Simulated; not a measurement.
**A rate constant, worked out**

An elementary step of CH$_{5}$BO, closed shell (CH₅BO ([CH3][BH][OH]) → BHO ([BH][O]) + CH₄; B–C, O–H broken or loosened, C–H formed or tightened). The start structure is the reactant molecule, and the electronic barrier above it is 2.751 eV by CCSD(T) at an estimated basis limit (MP2 extrapolated from triple and quadruple zeta, plus CCSD(T) − MP2 in triple zeta). Program: an electronic-structure code. Basis: def2-TZVPP and def2-QZVPP. Cores are frozen in the correlated methods. Extrapolation: Hartree–Fock as exp(−7.88 √X), correlation as X^−2.97. Harmonic wavenumbers at PBE0-D4/def2-TZVP, in cm⁻¹:

Start: 113, 391, 562, 779, 786, 930, 983, 1075, 1191, 1314, 1389, 1447, 1470, 2595, 3031, 3100, 3111, 3854.

Saddle: 1557i, 256, 424, 518, 689, 776, 831, 1039, 1154, 1257, 1429, 1437, 1602, 2109, 2638, 3032, 3127, 3184.

Work out the transition-state-theory rate constant at 700 K from these numbers alone (harmonic vibrations; rotation, path degeneracy and anharmonicity left out), and the Wigner tunnelling factor. Use 1 cm⁻¹ = 1.2398 × 10⁻⁴ eV and k_B = 8.617 × 10⁻⁵ eV/K.

Zero-point energies, half the sums: start 28121/2 cm⁻¹ = 1.7433 eV; saddle, real modes only, 25502/2 cm⁻¹ = 1.5809 eV.
Barrier with zero-point energy: 2.751 + 1.5809 − 1.7433 = 2.5886 eV.
k_BT = 0.06032 eV, so the barrier is 42.91 k_BT.
Vibrational partition functions from the zero-point level, ln q = −Σ ln(1 − exp(−hν/k_BT)): start 3.743, saddle 3.034.
k = (k_BT/h) exp(ln q‡ − ln q) exp(−E0/k_BT), with log₁₀(k_BT/h in s⁻¹) = 13.16: log₁₀ k = 13.16 + (-0.709 − 42.91)/2.3026 = -5.78, so k ≈ 2 × 10^(-6) s⁻¹.
Wigner factor: 1 + (hν‡/k_BT)²/24 = 1 + (3.20)²/24 = 1.43. A change of 1 kcal/mol (0.043 eV) in the barrier would change k by a factor of 2.1 at this temperature.

The T1 diagnostic stays at or below 0.016.

Labels in which every atom is bracketed show which atoms are joined, not bond orders.

For scale, one of the runs: CCSD(T)/def2-TZVPP, 163 basis functions, launched by `dft run in.yaml --threads 2 --pin off --events-out ev --progress --plain --max-ram 4352MiB`. The run took 18 s on 2 CPU threads of an Arm Neoverse V2 (shared host), with 1.3 GiB of host memory at its peak.
